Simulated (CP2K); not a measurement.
**C2HNO (cyanoformaldehyde): HCTH120-D3(BJ)/TZV2P-MOLOPT-PBE0-GTH (core potential, hirshfeld iterated yes, ngrids 4)**

What is the energy difference between two shapes of C2HNO (cyanoformaldehyde) at HCTH120-D3(BJ)/TZV2P-MOLOPT-PBE0-GTH (core potential, hirshfeld iterated yes, ngrids 4)? 

The results are computed with CP2K 2026.2.

3 further runs of the same task are left out: 1 that didn't finish, 2 set aside as unsound or not needed.

### Step 1. The system as given

C2HNO has 5 atoms, charge 0, and is taken as a singlet. As SMILES, `N#CC=O`. Geometry: relaxed at GFN2-xTB.

Bond lengths: N1–C2 1.144 Å, C2–C3 1.447 Å, C3–O4 1.196 Å, C3–H5 1.109 Å. Angles: N1–C2–C3 177.8°, C2–C3–O4 125.5°, C2–C3–H5 111.4°, O4–C3–H5 123.1°.

### Step 2. The charge distribution at HCTH120-D3(BJ)/TZV2P-MOLOPT-PBE0-GTH (core potential, hirshfeld iterated yes, ngrids 4)

Contents of molecule.inp:

```
&GLOBAL
    PROJECT_NAME molecule
    RUN_TYPE ENERGY_FORCE
    PRINT_LEVEL MEDIUM
&END GLOBAL

&FORCE_EVAL
    METHOD QS
    &DFT
        BASIS_SET_FILE_NAME BASIS_MOLOPT_UZH
        POTENTIAL_FILE_NAME GTH_POTENTIALS
        CHARGE 0
        MULTIPLICITY 1
        # Quickstep
        &QS
            METHOD GPW
            EPS_DEFAULT 1.0E-10
        &END QS
        # plane-wave cutoff in Ry
        &MGRID
            CUTOFF 350
            REL_CUTOFF 50
            NGRIDS 4
        &END MGRID
        &POISSON
            PERIODIC NONE
            POISSON_SOLVER MULTIPOLE
        &END POISSON
        # SCF settings
        &SCF
            SCF_GUESS ATOMIC
            EPS_SCF 1.0E-07
            MAX_SCF 80
            ADDED_MOS 10
            &DIAGONALIZATION
                ALGORITHM STANDARD
            &END DIAGONALIZATION
            &MIXING
                METHOD PULAY_MIXING
                ALPHA 0.3
                NBUFFER 4
            &END MIXING
        &END SCF
        # exchange and correlation
        &XC
            &XC_FUNCTIONAL HCTH120
            &END XC_FUNCTIONAL
            &VDW_POTENTIAL
                POTENTIAL_TYPE PAIR_POTENTIAL
                &PAIR_POTENTIAL
                    TYPE DFTD3(BJ)
                    PARAMETER_FILE_NAME dftd3.dat
                    REFERENCE_FUNCTIONAL HCTH120
                    R_CUTOFF 15
                &END PAIR_POTENTIAL
            &END VDW_POTENTIAL
        &END XC
        &PRINT
            &MOMENTS
                PERIODIC F
                REFERENCE COM
                MAX_MOMENT 1
            &END MOMENTS
            &MO ON
                ENERGIES T
                OCCUPATION_NUMBERS T
                NDIGITS 6
                &EACH
                    QS_SCF 0
                &END EACH
                ADD_LAST NUMERIC
            &END MO
            &HIRSHFELD ON
                SELF_CONSISTENT T
                SHAPE_FUNCTION DENSITY
            &END HIRSHFELD
            &E_DENSITY_CUBE
                STRIDE 2 2 2
            &END E_DENSITY_CUBE
            &ELF_CUBE
                STRIDE 2 2 2
            &END ELF_CUBE
            &V_HARTREE_CUBE
                STRIDE 2 2 2
            &END V_HARTREE_CUBE
            &OVERLAP_CONDITION ON
            &END OVERLAP_CONDITION
        &END PRINT
    &END DFT
    # structure
    &SUBSYS
        # vacuum box
        &CELL
            ABC [angstrom] 8.9 9.2 9.7
            PERIODIC NONE
        &END CELL
        &COORD
            N      5.169105     3.519730     6.177445
            C      4.872695     4.157490     5.274855
            C      4.547575     4.988730     4.136185
            O      3.521685     4.954380     3.522555
            H      5.378315     5.680270     3.888585
        &END COORD
        &KIND N
            BASIS_SET TZV2P-MOLOPT-PBE0-GTH-q5
            POTENTIAL GTH-HCTH120-q5
        &END KIND
        &KIND C
            BASIS_SET TZV2P-MOLOPT-PBE0-GTH-q4
            POTENTIAL GTH-HCTH120-q4
        &END KIND
        &KIND O
            BASIS_SET TZV2P-MOLOPT-PBE0-GTH-q6
            POTENTIAL GTH-HCTH120-q6
        &END KIND
        &KIND H
            BASIS_SET TZV2P-MOLOPT-PBE0-GTH-q1
            POTENTIAL GTH-HCTH120-q1
        &END KIND
    &END SUBSYS
    &PRINT
        &FORCES ON
        &END FORCES
    &END PRINT
&END FORCE_EVAL
```

Run with:

```
$ OMP_NUM_THREADS=1 cp2k.psmp molecule.inp > molecule.out
```

The program printed:

```text
CP2K| version string:                                       CP2K version 2026.2
[...]
 GLOBAL| Method name                                                        CP2K
[...]
 GLOBAL| Run type                                                   ENERGY_FORCE
[...]
 DFT| Spin restricted Kohn-Sham (RKS) calculation                            RKS
 DFT| Multiplicity                                                             1
[...]
 DFT| Charge                                                                   0
[...]
 FUNCTIONAL| HCTH:
[...]
 QS| Method:                                                                 GPW
[...]
 QS| Density cutoff [a.u.]:                                                175.0
[...]
 QS| Relative density cutoff [a.u.]:                                        25.0
[...]
                             - Atoms:                                          5
[...]
                             - Spherical basis functions:                    130
[...]
 Number of electrons:                                                         20
[...]
     1 NoMix/Diag. 0.30E+00    0.7     1.09541800       -37.6722763382 -3.77E+01
[...]
    32 Pulay/Diag. 0.30E+00    0.7     0.00000006       -38.0215329576  1.73E-07
  *** SCF run converged in    32 steps ***
[...]
  Overlap energy of the core charge distribution:               0.00000820049502
  Self energy of the core charge distribution:                -94.79611025903317
  Core Hamiltonian energy:                                     27.94237906427905
  Hartree energy:                                              38.80977492022443
  Exchange-correlation energy:                                 -9.97284447335558
  Dispersion energy:                                           -0.00474041024821
  Total energy:                                               -38.02153295763846
[...]
                     Mulliken Population Analysis
 #  Atom  Element  Kind  Atomic population                           Net charge
       1     N        1          5.082745                             -0.082745
       2     C        2          3.911248                              0.088752
       3     C        2          3.947823                              0.052177
       4     O        3          6.119577                             -0.119577
       5     H        4          0.938608                              0.061392
 # Total charge                             20.000000                  0.000000
[...]
  Dipole moment [Debye]
    X=  0.1195549E+01 Y=  0.1575660E+01 Z= -0.1005839E+01  Total=      2.2189529
[...]
 ENERGY| Total FORCE_EVAL ( QS ) energy [hartree]            -38.021533070162896
 FORCES| Atomic forces [hartree/bohr]
 FORCES|   Atom     x               y               z               |f|
 FORCES|      1  1.48813108E-02 -2.66651020E-02  3.36548172E-02   4.54436772E-02
 FORCES|      2 -1.45285554E-02  1.42226489E-02 -2.49424965E-02   3.21790428E-02
 FORCES|      3  1.98646424E-02  1.21473364E-02 -6.42140043E-04   2.32932210E-02
 FORCES|      4 -1.61745955E-02 -8.10791008E-04 -7.26987562E-03   1.77517890E-02
 FORCES|      5 -5.84032277E-05  1.86167587E-03 -2.14686632E-03   2.84223204E-03
 FORCES| Sum     3.98439907E-03  7.55768103E-04 -1.34656125E-03
 FORCES| Total atomic force                                       4.27315441E-03
[...]
```

It took 27 s on 1 thread of Arm Neoverse V1, shared host; peak memory 0.84 GiB.

Atomic charges (e):

| atom | Mulliken | Hirshfeld |
| --- | --- | --- |
| N1 | -0.083 | -0.230 |
| C2 | +0.089 | +0.160 |
| C3 | +0.052 | +0.216 |
| O4 | -0.120 | -0.239 |
| H5 | +0.061 | +0.093 |

### Step 3. The distorted shape, same level

Contents of gas.inp:

```
&global
   project gas
   run_type ENERGY_FORCE
   print_level MEDIUM
&end global

&force_eval
   method Quickstep
   &dft
      basis_set_file_name BASIS_MOLOPT_UZH
      potential_file_name GTH_POTENTIALS
      charge 0
      multiplicity 1
      &qs
         method GPW
         eps_default 1.0E-10
      &end qs
      &mgrid
         cutoff 350
         rel_cutoff 50
         ngrids 4
      &end mgrid
      &poisson
         periodic NONE
         poisson_solver MULTIPOLE
      &end poisson
      &scf
         scf_guess ATOMIC
         eps_scf 1.0E-07
         max_scf 80
         added_mos 10
         &diagonalization
            algorithm STANDARD
         &end diagonalization
         &mixing
            method PULAY_MIXING
            alpha 0.3
            nbuffer 4
         &end mixing
      &end scf
      &xc
         &xc_functional HCTH120
         &end xc_functional
         &vdw_potential
            potential_type PAIR_POTENTIAL
            &pair_potential
               type DFTD3(BJ)
               parameter_file_name dftd3.dat
               reference_functional HCTH120
               r_cutoff 15
            &end pair_potential
         &end vdw_potential
      &end xc
      &print
         &moments
            periodic F
            reference COM
            max_moment 1
         &end moments
         &mo ON
            energies T
            occupation_numbers T
            ndigits 6
            &each
               qs_scf 0
            &end each
            add_last NUMERIC
         &end mo
         &hirshfeld ON
            self_consistent T
            shape_function DENSITY
         &end hirshfeld
         &e_density_cube
            stride 2 2 2
         &end e_density_cube
         &elf_cube
            stride 2 2 2
         &end elf_cube
         &v_hartree_cube
            stride 2 2 2
         &end v_hartree_cube
         &overlap_condition ON
         &end overlap_condition
      &end print
   &end dft
   &subsys
      &cell
         abc [angstrom] 8.8 9.2 9.7
         periodic NONE
      &end cell
      &coord
         N      5.048415     3.506098     6.210803
         C      4.780618     4.095702     5.379205
         C      4.517722     4.992530     4.132769
         O      3.485446     4.999710     3.489197
         H      5.314554     5.693901     3.985478
      &end coord
      &kind N
         basis_set TZV2P-MOLOPT-PBE0-GTH-q5
         potential GTH-HCTH120-q5
      &end kind
      &kind C
         basis_set TZV2P-MOLOPT-PBE0-GTH-q4
         potential GTH-HCTH120-q4
      &end kind
      &kind O
         basis_set TZV2P-MOLOPT-PBE0-GTH-q6
         potential GTH-HCTH120-q6
      &end kind
      &kind H
         basis_set TZV2P-MOLOPT-PBE0-GTH-q1
         potential GTH-HCTH120-q1
      &end kind
   &end subsys
   &print
      &forces ON
      &end forces
   &end print
&end force_eval
```

Run with:

```
$ OMP_NUM_THREADS=1 cp2k.psmp gas.inp > gas.out
```

The program printed:

```text
CP2K| version string:                                       CP2K version 2026.2
[...]
 GLOBAL| Method name                                                        CP2K
[...]
 GLOBAL| Run type                                                   ENERGY_FORCE
[...]
 DFT| Spin restricted Kohn-Sham (RKS) calculation                            RKS
 DFT| Multiplicity                                                             1
[...]
 DFT| Charge                                                                   0
[...]
 FUNCTIONAL| HCTH:
[...]
 QS| Method:                                                                 GPW
[...]
 QS| Density cutoff [a.u.]:                                                175.0
[...]
 QS| Relative density cutoff [a.u.]:                                        25.0
[...]
                             - Atoms:                                          5
[...]
                             - Spherical basis functions:                    130
[...]
 Number of electrons:                                                         20
[...]
     1 NoMix/Diag. 0.30E+00    0.6     1.09621724       -37.5596996716 -3.76E+01
[...]
    30 Pulay/Diag. 0.30E+00    0.7     0.00000004       -37.9869166022 -1.66E-07
  *** SCF run converged in    30 steps ***
[...]
  Overlap energy of the core charge distribution:               0.00005604017702
  Self energy of the core charge distribution:                -94.79611025903317
  Core Hamiltonian energy:                                     28.17979601873763
  Hartree energy:                                              38.65928306473088
  Exchange-correlation energy:                                -10.02523777227541
  Dispersion energy:                                           -0.00470369450513
  Total energy:                                               -37.98691660216819
[...]
                     Mulliken Population Analysis
 #  Atom  Element  Kind  Atomic population                           Net charge
       1     N        1          4.984691                              0.015309
       2     C        2          4.042516                             -0.042516
       3     C        2          3.924803                              0.075197
       4     O        3          6.126804                             -0.126804
       5     H        4          0.921186                              0.078814
 # Total charge                             20.000000                  0.000000
[...]
  Dipole moment [Debye]
    X=  0.1218457E+01 Y=  0.1782672E+01 Z= -0.1234692E+01  Total=      2.4873721
[...]
 ENERGY| Total FORCE_EVAL ( QS ) energy [hartree]            -37.986916556057132
 FORCES| Atomic forces [hartree/bohr]
 FORCES|   Atom     x               y               z               |f|
 FORCES|      1  8.41735732E-02 -1.92083353E-01  2.72261944E-01   3.43668112E-01
 FORCES|      2 -9.34975323E-02  2.05316725E-01 -3.00482447E-01   3.75747850E-01
 FORCES|      3 -3.44216200E-02 -1.92639620E-02  2.26967944E-02   4.55092587E-02
 FORCES|      4  2.31462466E-02 -8.83284663E-03  1.58904721E-02   2.94325503E-02
 FORCES|      5  1.74686377E-02  1.09259820E-02 -6.72159739E-03   2.16727999E-02
 FORCES| Sum    -3.13069479E-03 -3.93745495E-03  3.64516613E-03
 FORCES| Total atomic force                                       6.21224899E-03
[...]
```

Wall time 23 s (1 thread of Arm Neoverse V1, shared host); peak memory 0.8 GiB.

Atomic charges (e):

| atom | Mulliken | Hirshfeld |
| --- | --- | --- |
| N1 | +0.015 | -0.290 |
| C2 | -0.043 | +0.188 |
| C3 | +0.075 | +0.234 |
| O4 | -0.127 | -0.239 |
| H5 | +0.079 | +0.107 |

### Step 4. Summary of results

Level: HCTH120-D3(BJ)/TZV2P-MOLOPT-PBE0-GTH (core potential, hirshfeld iterated yes, ngrids 4).

| quantity | value |
| --- | --- |
| first shape: total energy | -38.02153 Eh |
| first shape: dipole moment | 2.22 D |
| first shape: HOMO energy | -7.59 eV |
| first shape: LUMO energy | -4.32 eV |
| first shape: HOMO–LUMO gap | 3.27 eV |
| first shape: dispersion energy | -12.45 kJ/mol |
| first shape: largest force on an atom | 2.337 eV/Å |
| distorted shape: total energy | -37.98692 Eh |
| distorted shape: dipole moment | 2.49 D |
| distorted shape: HOMO energy | -7.75 eV |
| distorted shape: LUMO energy | -4.21 eV |
| distorted shape: HOMO–LUMO gap | 3.53 eV |
| distorted shape: dispersion energy | -12.35 kJ/mol |
| distorted shape: largest force on an atom | 19.322 eV/Å |
| energy change with the atoms displaced | 0.942 eV |

With the atoms displaced the energy rises by 0.94 eV (90.9 kJ/mol). The first shape isn't relaxed at this level, so the change isn't measured from a minimum. The largest force (first shape) is 2.34 eV/Å: the shape isn't a stationary point for this species at this level.
